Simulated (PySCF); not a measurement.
# Static response to an electric field

Species: ethoxyacetaldehyde, C₄H₈O₂.
Geometry (PBE0-D3(BJ)/def2-SVP, Å), atoms numbered from 1 in this order:
```
atom  x, y, z in Å
C1     1.892   -0.808    0.741
C2     0.492   -0.249    0.694
O3     0.361    0.553   -0.454
C4    -0.909    1.092   -0.614
C5    -1.914    0.087   -1.138
O6    -3.104    0.229   -1.081
H7     2.091   -1.427   -0.146
H8     2.629    0.008    0.762
H9     2.031   -1.428    1.639
H10   -0.253   -1.072    0.682
H11    0.278    0.354    1.600
H12   -0.841    1.895   -1.369
H13   -1.310    1.553    0.311
H14   -1.439   -0.805   -1.632
```

Level: PBE0/def2-SVPD (PySCF), static field, nuclei fixed, core orbitals frozen in the response. The polarisability tensor in these axes (au):

```
x   68.01 -4.47  5.07
y   -4.47 54.89 -0.17
z    5.07 -0.17 52.58
```

Q: What are the eigenvalues, a third of the trace, and Δα (Δα² = ½Σ(αi − αj)² over the three pairs)?

A: Principal values 50.68, 54.08 and 70.72 au; mean 58.49 au = 8.67 Å³ = 9.64 × 10⁻⁴⁰ C²·m²/J; Δα = 18.57 au (32 % of the mean).

Q: What is the dipole moment, and where does it point?

A: (2.12, -0.27, 1.03) D, 2.37 D in size, pointing from the negative to the positive side. Measured along this direction, the outermost atoms are O6 at the negative end and H9 and H8 at the positive end.

Q: What would n − 1 = 2πNα be for an ideal gas of these molecules at 350 K and 1 atm, electronic part alone?

A: N = p/kT = 2.0968 × 10¹⁹ cm⁻³, so n − 1 = 2π × N × 8.67 × 10⁻²⁴ cm³ = 1142 × 10⁻⁶ at long wavelengths, for an ideal gas.

Q: In a dilute gas of rigid molecules at 350 K, how does the orientational term μ²/3kT compare with the electronic polarisability?

A: In Gaussian units μ²/3kT = 38.72 Å³ against 8.67 Å³, a ratio of 4.47; the Debye molar polarisation (4π/3)N_A(α + μ²/3kT) is 119.5 cm³/mol, leaving out the vibrational part.

Q: Traceless (Buckingham) quadrupole moment about the centre of nuclear charge: eigenvalues?

A: -12.56, 5.47, 7.09 D·Å. The values depend on the origin, since the dipole doesn't vanish. The electronic extent ⟨r²⟩ about the same centre is 799 bohr², a root-mean-square distance of 2.16 Å for the 48 electrons.

Q: In TDDFT the mean static polarisability is Σ f/ω² over all singlet excitations (ω in hartree). How much of it do the 6 lowest give? Their energies (eV) and oscillator strengths: 4.09, 0.0003; 5.92, 0.0019; 7.03, 0.0040; 7.31, 0.0256; 7.40, 0.0682; 7.53, 0.0095.

A: They add up to 1.52 au, 2.6 % of the 58.49 au; the largest single term is 0.92 au, from the state at 7.40 eV. Terms in order: 0.02, 0.04, 0.06, 0.36, 0.92, 0.12 au. Higher excitations give the rest. The strengths listed sum to 0.110.

Geometry: PBE0-D3(BJ)/def2-SVP, one conformer, isolated molecule.

The run behind these numbers computed excited states as well. Hardware: an Intel Xeon at 2.60 GHz with one thread, shared host with 128 logical CPUs at a one-minute load of 11. Cost: 26 s (grids of density and orbitals included), 0.78 GiB resident at most.
